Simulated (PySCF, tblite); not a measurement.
# C₃H₈S: deprotonation, part 2 of 3

tblite 0.8.0 and PySCF 2.14.0. Atoms count from 0.

## 8. Harmonic vibrations with GFN2-xTB

The job: settings as JSON, then the geometry in Å.

```
{"job": {"kind": "ir", "xc": "GFN2-xTB", "basis": "xTB"}, "charge": -1, "multiplicity": 1}
C      0.605351     1.120001    -0.388807
C      0.148020     0.001346     0.545391
C     -1.193652    -0.563894     0.082768
S      1.397908    -1.307469     0.641333
H     -0.125753     1.936067    -0.427812
H      0.744371     0.722212    -1.393796
H      1.559990     1.518282    -0.048253
H      0.020287     0.421260     1.558531
H     -1.082996    -1.001691    -0.909087
H     -1.517228    -1.349641     0.763885
H     -1.966568     0.212903     0.044153
```

Output:

```text
mode    cm-1     km/mol
  1     200.4      0.06
  2     223.1      1.10
  3     281.1      7.09
  4     313.1      3.54
  5     416.3      0.56
  6     658.4      3.01
  7     905.1      0.03
  8     926.3      0.03
  9     964.8      1.04
 10    1055.8      1.02
 11    1116.0      8.70
 12    1146.1     22.37
 13    1246.4     51.35
 14    1315.7     21.16
 15    1385.6      0.00
 16    1398.5      0.13
 17    1495.5      0.25
 18    1501.5      0.67
 19    1508.4      0.77
 20    1518.0      0.82
 21    2785.0    109.23
 22    2889.5     10.04
 23    2900.4    337.65
 24    2997.0      7.18
 25    3002.9    106.02
 26    3013.0     53.38
 27    3014.4     25.80
ZPE 240.319  H(298)-E 257.153  G(298)-E 165.877 kJ/mol  S 306.14 J/(mol K)
```

Which atoms move in the most intense modes:

```
cm⁻¹  km/mol                               atoms
1146    22.4  C1 30 %, C0 11 %, H9 11 %, C2 11 %
1246    51.4                    H7 60 %, C1 16 %
1316    21.2                    H7 66 %, C1 16 %
2785   109.2                             H7 93 %
2900   337.6                   H4 53 %, H10 40 %
3003   106.0                    H5 46 %, H8 38 %
3013    53.4                    H9 52 %, H6 28 %
3014    25.8                    H6 55 %, H9 30 %
```

## 9. Geometry optimisation at PBE0-D3(BJ)/ma-def2-SVP

This step treats C₃H₇S−, `CC(C)[S-]`.

The job, as its differences from that of step 8:

```diff
@@ -1,2 +1,2 @@
-{"job": {"kind": "ir", "xc": "GFN2-xTB", "basis": "xTB"}, "charge": -1, "multiplicity": 1}
+{"job": {"xc": "PBE0", "basis": "ma-def2-SVP", "d3": "d3bj", "grid": 1, "kind": "geom"}, "charge": -1, "multiplicity": 1}
 C      0.605351     1.120001    -0.388807
```

Output:

```text
step   0  E = -516.27320874  max force = 0.009224
step   1  E = -516.27425245  max force = 0.001940
step   2  E = -516.27426423  max force = 0.000113
optimisation converged
```

It took 10 s on 1 thread of Arm Neoverse V1, shared host; peak memory 0.43 GiB.

Along the way:

```
step  energy from step 0 (eV)  largest force component (eV/Å)
   0                   0.0000                          0.4743
   1                  -0.0284                          0.0998
   2                  -0.0287                          0.0058
```

Close pairs (by a distance rule), those that changed most:

```
  bond  before (Å)  after (Å)  change (Å)
 C1–S3       1.812      1.827      +0.015
 C0–H4       1.096      1.110      +0.014
 C0–H5       1.090      1.104      +0.014
 C2–H8       1.090      1.104      +0.014
C2–H10       1.096      1.110      +0.014
 C2–H9       1.089      1.101      +0.012
 C0–H6       1.089      1.101      +0.012
 C1–H7       1.104      1.109      +0.005
```

The next job starts from the end point, and lists it.

```
                         at the end point                value
  point group (found at 0.08 Å tolerance)                   Cs
rotational constants (GHz, main isotopes)  8.244, 4.506, 3.197
```

## 10. Harmonic vibrations (C3H7S−, CC(C)[S-], multiplicity 1): PBE0-D3(BJ)/ma-def2-SVP

The job: settings as JSON, then the geometry in Å.

```
{"job": {"xc": "PBE0", "basis": "ma-def2-SVP", "d3": "d3bj", "grid": 2, "kind": "hessian"}, "charge": -1, "multiplicity": 1}
C      0.601414     1.123532    -0.376422
C      0.163583    -0.020812     0.533932
C     -1.193614    -0.558014     0.087584
S      1.423537    -1.341200     0.619885
H     -0.150584     1.939712    -0.414391
H      0.759520     0.743977    -1.400776
H      1.559988     1.542513    -0.033654
H      0.033081     0.399476     1.551827
H     -1.103694    -1.007028    -0.916724
H     -1.535884    -1.352162     0.768881
H     -1.967580     0.237412     0.050989
```

Output:

```text
coarse grid: 9224 points
cycle   1  E = -516.1270367781  dE =  6.167e-02  |g| = 4.821e-01  |ddm| = 3.300e+00
cycle   2  E = -515.9754175193  dE =  1.516e-01  |g| = 7.925e-01  |ddm| = 5.234e+01
cycle   3  E = -516.2180665574  dE = -2.426e-01  |g| = 9.975e-02  |ddm| = 5.096e+01
cycle   4  E = -516.2205486584  dE = -2.482e-03  |g| = 4.423e-02  |ddm| = 2.932e-01
cycle   5  E = -516.2210826987  dE = -5.340e-04  |g| = 6.779e-03  |ddm| = 3.712e-01
cycle   6  E = -516.2210921775  dE = -9.479e-06  |g| = 3.948e-03  |ddm| = 1.067e-01
cycle   7  E = -516.2210966666  dE = -4.489e-06  |g| = 4.501e-04  |ddm| = 2.994e-02
final grid: 82976 points
cycle   8  E = -516.2742376436  dE = -1.589e-05  |g| = 7.294e-03  |ddm| = 6.215e-02
cycle   9  E = -516.2742237062  dE =  1.394e-05  |g| = 1.010e-02  |ddm| = 2.949e-02
cycle  10  E = -516.2742521002  dE = -2.839e-05  |g| = 7.550e-04  |ddm| = 1.894e-02
cycle  11  E = -516.2742522559  dE = -1.556e-07  |g| = 1.490e-04  |ddm| = 3.115e-03
cycle  12  E = -516.2742522616  dE = -5.701e-09  |g| = 2.798e-05  |ddm| = 4.576e-04
cycle  13  E = -516.2742522619  dE = -2.944e-10  |g| = 9.349e-06  |ddm| = 2.209e-04
cycle  14  E = -516.2742522619  dE = -2.512e-11  |g| = 2.567e-06  |ddm| = 5.167e-05
converged SCF energy = -516.2742522619

mode    cm-1
  1     255.8
  2     281.6
  3     321.9
  4     344.2
  5     420.4
  6     656.9
  7     909.0
  8     910.7
  9     940.3
 10    1031.7
 11    1130.5
 12    1155.1
 13    1227.8
 14    1318.8
 15    1357.1
 16    1362.7
 17    1434.3
 18    1444.9
 19    1448.6
 20    1466.7
 21    2968.6
 22    2973.6
 23    2988.0
 24    3083.8
 25    3088.3
 26    3135.0
 27    3138.2
ZPE 244.004  H(298)-E 260.213  G(298)-E 170.383 kJ/mol  S 301.29 J/(mol K)
```

Run time: 2.4 min. Hardware: 1 thread of Arm Neoverse V1, shared host; peak memory 1.6 GiB.

Zero-point energy 244.00 kJ/mol (xTB gave 240.32).

## 11. Single point (C3H7S−, CC(C)[S-], multiplicity 1): wB97X-D3(BJ)/ma-def2-TZVP

Geometry: PBE0-D3(BJ)/ma-def2-SVP.

The job, as its differences from that of step 10:

```diff
@@ -1,2 +1,2 @@
-{"job": {"xc": "PBE0", "basis": "ma-def2-SVP", "d3": "d3bj", "grid": 2, "kind": "hessian"}, "charge": -1, "multiplicity": 1}
+{"job": {"kind": "sp", "xc": "wB97X", "basis": "ma-def2-TZVP", "d3": "d3bj", "grid": 2}, "charge": -1, "multiplicity": 1}
 C      0.601414     1.123532    -0.376422
```

Output:

```text
coarse grid: 9224 points
cycle   1  E = -516.8153081020  dE =  1.839e-01  |g| = 4.603e-01  |ddm| = 2.161e+00
cycle   2  E = -516.8672259394  dE = -5.192e-02  |g| = 3.763e-01  |ddm| = 1.379e+00
cycle   3  E = -516.9022820813  dE = -3.506e-02  |g| = 3.717e-02  |ddm| = 5.213e-01
cycle   4  E = -516.9026693090  dE = -3.872e-04  |g| = 1.409e-02  |ddm| = 8.036e-02
cycle   5  E = -516.9027440660  dE = -7.476e-05  |g| = 7.146e-03  |ddm| = 4.383e-02
cycle   6  E = -516.9027631695  dE = -1.910e-05  |g| = 1.660e-03  |ddm| = 1.687e-02
cycle   7  E = -516.9027651541  dE = -1.985e-06  |g| = 5.982e-04  |ddm| = 8.665e-03
final grid: 82976 points
cycle   8  E = -516.8967304014  dE = -3.374e-05  |g| = 2.982e-03  |ddm| = 3.725e-02
cycle   9  E = -516.8967314322  dE = -1.031e-06  |g| = 2.372e-03  |ddm| = 5.916e-03
cycle  10  E = -516.8967327047  dE = -1.272e-06  |g| = 2.537e-04  |ddm| = 2.104e-03
cycle  11  E = -516.8967327307  dE = -2.597e-08  |g| = 1.516e-04  |ddm| = 8.152e-04
cycle  12  E = -516.8967327375  dE = -6.854e-09  |g| = 2.623e-05  |ddm| = 2.678e-04
converged SCF energy = -516.8967327375
```

Wall time 7.8 s (1 thread of Arm Neoverse V1, shared host); peak memory 0.64 GiB.

## 12. Single point (C3H8S): wB97X-D3(BJ)/ma-def2-TZVP in N,N-dimethylformamide

Geometry: PBE0-D3(BJ)/ma-def2-SVP.

The job: settings as JSON, then the geometry in Å.

```
{"job": {"kind": "sp", "xc": "wB97X", "basis": "ma-def2-TZVP", "d3": "d3bj", "grid": 2, "solvent": "N,N-dimethylformamide"}, "charge": 0, "multiplicity": 1}
C      0.619147     1.121441    -0.385839
C      0.137667     0.000125     0.521062
C     -1.201338    -0.573670     0.085857
S      1.406850    -1.307487     0.720635
H     -0.124701     1.934471    -0.421811
H      0.765033     0.757324    -1.415845
H      1.573893     1.539053    -0.036360
H      0.044737     0.386252     1.550415
H     -1.131656    -1.008322    -0.924640
H     -1.542259    -1.362751     0.770862
H     -1.968491     0.217600     0.055898
H      1.421187    -1.705436    -0.571165
```

Output:

```text
final grid: 88352 points
cycle   1  E = -517.4801848058  dE = -6.441e-04  |g| = 1.302e-02  |ddm| = 2.128e-01
cycle   2  E = -517.4802642980  dE = -7.949e-05  |g| = 7.427e-03  |ddm| = 6.973e-02
cycle   3  E = -517.4802812102  dE = -1.691e-05  |g| = 2.709e-03  |ddm| = 1.970e-02
cycle   4  E = -517.4802862012  dE = -4.991e-06  |g| = 7.807e-04  |ddm| = 1.924e-02
cycle   5  E = -517.4802865416  dE = -3.404e-07  |g| = 2.173e-04  |ddm| = 3.962e-03
cycle   6  E = -517.4802865619  dE = -2.030e-08  |g| = 4.087e-05  |ddm| = 7.195e-04
cycle   7  E = -517.4802865633  dE = -1.370e-09  |g| = 1.052e-05  |ddm| = 2.586e-04
converged SCF energy = -517.4802865633
```

It took 8.8 s on 1 thread of Arm Neoverse V1, shared host; peak memory 0.75 GiB.

## 13. Single point (C₃H₇S−, CC(C)[S-], multiplicity 1): wB97X-D3(BJ)/ma-def2-TZVP in N,N-dimethylformamide

Geometry: PBE0-D3(BJ)/ma-def2-SVP.

The job: settings as JSON, then the geometry in Å.

```
{"job": {"kind": "sp", "xc": "wB97X", "basis": "ma-def2-TZVP", "d3": "d3bj", "grid": 2, "solvent": "N,N-dimethylformamide"}, "charge": -1, "multiplicity": 1}
C      0.601414     1.123532    -0.376422
C      0.163583    -0.020812     0.533932
C     -1.193614    -0.558014     0.087584
S      1.423537    -1.341200     0.619885
H     -0.150584     1.939712    -0.414391
H      0.759520     0.743977    -1.400776
H      1.559988     1.542513    -0.033654
H      0.033081     0.399476     1.551827
H     -1.103694    -1.007028    -0.916724
H     -1.535884    -1.352162     0.768881
H     -1.967580     0.237412     0.050989
```

Output:

```text
final grid: 82976 points
cycle   1  E = -516.9964483908  dE = -5.453e-03  |g| = 3.707e-02  |ddm| = 6.464e-01
cycle   2  E = -516.9971168247  dE = -6.684e-04  |g| = 2.144e-02  |ddm| = 2.550e-01
cycle   3  E = -516.9972508810  dE = -1.341e-04  |g| = 6.027e-03  |ddm| = 5.063e-02
cycle   4  E = -516.9972841175  dE = -3.324e-05  |g| = 1.329e-03  |ddm| = 5.449e-02
cycle   5  E = -516.9972858779  dE = -1.760e-06  |g| = 4.113e-04  |ddm| = 1.252e-02
cycle   6  E = -516.9972859798  dE = -1.019e-07  |g| = 1.850e-04  |ddm| = 5.705e-03
cycle   7  E = -516.9972860030  dE = -2.318e-08  |g| = 3.057e-05  |ddm| = 3.837e-03
cycle   8  E = -516.9972860041  dE = -1.186e-09  |g| = 1.773e-05  |ddm| = 8.512e-04
converged SCF energy = -516.9972860041
```

Run time: 8.6 s. Hardware: 1 thread of Arm Neoverse V1, shared host; peak memory 0.7 GiB.

## 14. Relaxing the molecule with GFN2-xTB

This step treats C3H7S−, `C[C-](C)S`.

The job: settings as JSON, then the geometry in Å.

```
{"job": {"kind": "relax", "xc": "GFN2-xTB", "basis": "xTB"}, "charge": -1, "multiplicity": 1}
C      0.635400     1.115300    -0.391100
C      0.126900     0.008800     0.498000
C     -1.183900    -0.581300     0.089000
S      1.404400    -1.292900     0.700000
H     -0.127900     1.930600    -0.410500
H      0.754000     0.755600    -1.424600
H      1.574300     1.544900    -0.047400
H     -1.120200    -0.999300    -0.919600
H     -1.533300    -1.369600     0.769600
H     -1.977800     0.214900     0.061200
H      1.414300    -1.709400    -0.578000
```

Output:

```text
step      E/eV     max force
  0    -363.43882    2.704
  1    -363.57517    1.600
  2    -363.66247    0.529
  3    -363.67230    0.345
  4    -363.67824    0.170
  5    -363.68098    0.152
  6    -363.68457    0.212
  7    -363.68754    0.207
  8    -363.68975    0.105
  9    -363.69073    0.072
 10    -363.69136    0.063
 11    -363.69203    0.075
 12    -363.69271    0.061
 13    -363.69323    0.060
 14    -363.69363    0.064
 15    -363.69413    0.063
 16    -363.69504    0.098
 17    -363.69646    0.117
 18    -363.69792    0.107
 19    -363.69876    0.072
 20    -363.69931    0.070
 21    -363.69991    0.070
 22    -363.70047    0.070
 23    -363.70089    0.048
 24    -363.70110    0.028
 25    -363.70119    0.023
 26    -363.70125    0.021
 27    -363.70130    0.018
 28    -363.70137    0.023
 29    -363.70144    0.027
 30    -363.70153    0.027
 31    -363.70164    0.031
 32    -363.70176    0.035
 33    -363.70190    0.046
 34    -363.70204    0.038
 35    -363.70213    0.021
 36    -363.70216    0.010
 37    -363.70217    0.010
```

Relaxation path: (not every step is listed)

```
step  energy from step 0 (eV)  largest force (eV/Å)
   0                   0.0000                2.7043
   1                  -0.1363                1.6003
   2                  -0.2236                0.5289
   3                  -0.2335                0.3448
   4                  -0.2394                0.1701
   5                  -0.2422                0.1519
   6                  -0.2457                0.2116
   7                  -0.2487                0.2067
   8                  -0.2509                0.1049
  10                  -0.2525                0.0626
  12                  -0.2539                0.0607
  14                  -0.2548                0.0640
  16                  -0.2562                0.0980
  18                  -0.2591                0.1074
  20                  -0.2605                0.0700
  22                  -0.2616                0.0702
  24                  -0.2623                0.0285
  26                  -0.2624                0.0208
  28                  -0.2625                0.0232
  30                  -0.2627                0.0266
  32                  -0.2629                0.0354
  33                  -0.2631                0.0457
  34                  -0.2632                0.0382
  35                  -0.2633                0.0206
  36                  -0.2633                0.0100
  37                  -0.2634                0.0097
```

Distances of close pairs at the start and the end, largest changes first:

```
  bond  before (Å)  after (Å)  change (Å)
S3–H10       1.344      1.397      +0.053
 C1–S3       1.835      1.786      -0.049
 C2–H9       1.125      1.097      -0.027
 C1–C2       1.495      1.520      +0.026
 C0–H4       1.117      1.097      -0.020
 C2–H7       1.094      1.111      +0.018
 C0–C1       1.508      1.520      +0.012
 C0–H5       1.101      1.111      +0.011
```

The final coordinates are the input of the step that follows.

(Continued in part 3 of 3.)
